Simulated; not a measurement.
Trigonal Se was calculated with RPBE (PAW).

Numerical settings: plane-wave cutoff 520 eV, 12×12×8 k mesh (along the axes of the cell as run), Fermi–Dirac smearing 0.01 eV, scalar-relativistic PAW data made under PBE.

The cell is scaled about its equilibrium volume:

Shape and atoms are relaxed at each volume.

```
V (Å³/atom)  P (GPa)  direct gap at Γ (eV)  smallest gap on the k mesh (eV)  c (Å)
-----------  -------  --------------------  -------------------------------  -----
52.076          0.04                 2.996                            1.848  5.003
53.161          0.02                 3.002                            1.853  5.003
54.246          0.00                 3.007                            1.857  5.004
55.331         -0.01                 3.011                            1.861  5.005
56.416         -0.03                 3.014                            1.863  5.006
```

The fundamental gap (1.85 eV at the equilibrium volume, with added k points) lies elsewhere than Γ–Γ.

Note: the cell grew from 27.3 Å³/atom at the start of the relaxation to 54.2 Å³/atom, about twice the volume. RPBE has no dispersion term and hardly binds the chains to each other, so the minimum is very shallow and the series describes nearly separate chains, not selenium at its real density.

Spin–orbit coupling is not included.

The program is an electronic-structure code.
